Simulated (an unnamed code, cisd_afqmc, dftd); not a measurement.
Reaction: BeH (SMILES [BeH], doublet) → BeH+ (parent SMILES [BeH], singlet) + e-
Each species at its own B3LYP-D3(BJ)/def2-TZVP minimum (unnamed code).

Wanted: adiabatic ionisation energy (0 K, harmonic B3LYP-D3(BJ) zero-point energies), in eV. Open shells are spin-unrestricted; no spin-orbit coupling. Correlated methods leave the cores frozen. No relativity. AFQMC/CISD: phaseless, guided by CISD from CCSD amplitudes; bars are statistical, one sigma. Outlying blocks are dropped, and bars are widened where a walk drifts. Over all cases where full CI ran beside it in this data, AFQMC minus full CI had a median of +0.1 mEh and passed +0.4 mEh in a tenth of the cases. CBS(X,Y): correlation extrapolated as X^-3, Hartree-Fock from the larger set. A bracket is a step between two methods taken in the basis named. Double hybrids freeze cores in their MP2 part. Full CI freezes restricted core orbitals, also for open shells; the composite that ends in it estimates full CI at the basis-set limit. For partners of very few electrons the exact lower level stands in for a higher one.

Measured: 8.21 eV (CCCBDB table in ASE).

| level | program | adiabatic ionisation energy (eV) | error against that value |
|---|---|---|---|
| HF/def2-TZVPP | unnamed code | 8.16 | -0.05 |
| r2SCAN-D4/def2-TZVPD | unnamed code + dftd4 | 8.42 | 0.21 |
| r2SCANh/def2-TZVPD | unnamed code | 8.43 | 0.22 |
| CAM-B3LYP-D3(BJ)/def2-TZVPD | unnamed code + dftd3 | 8.48 | 0.27 |
| CAM-B3LYP/def2-TZVPD | unnamed code | 8.48 | 0.27 |
| wB97M-V/def2-TZVPD | unnamed code | 8.08 | -0.13 |
| B2PLYP-D4/def2-TZVPD | unnamed code + dftd4 | 8.34 | 0.13 |
| MP2/def2-TZVPP | unnamed code | 8.25 | 0.04 |
| MP2/def2-QZVPP | unnamed code | 8.25 | 0.04 |
| CCSD/def2-SVP | unnamed code | 8.22 | 0.01 |
| CCSD/def2-TZVPP | unnamed code | 8.28 | 0.07 |
| AFQMC/CISD/def2-TZVPP | cisd_afqmc | 8.30 ± 0.01 | 0.09 |
| AFQMC/CISD/def2-QZVPP | cisd_afqmc | 8.30 ± 0.01 | 0.09 |
| FCI/def2-SVP | unnamed code | 8.23 | 0.02 |
| FCI/def2-TZVPP | unnamed code | 8.30 | 0.09 |
| FCI/def2-QZVPP | unnamed code | 8.30 | 0.09 |
| CCSD(T)/CBS(def2-TZVPP,def2-QZVPP) + [CCSDT(Q) - CCSD(T)]/def2-TZVPP + [FCI - CCSDT(Q)]/def2-SVP | unnamed code | 8.30 | 0.09 |
| CCSD(T)/CBS(def2-TZVPP,def2-QZVPP) + [FCI - CCSD(T)]/def2-QZVPP | unnamed code | 8.30 | 0.09 |
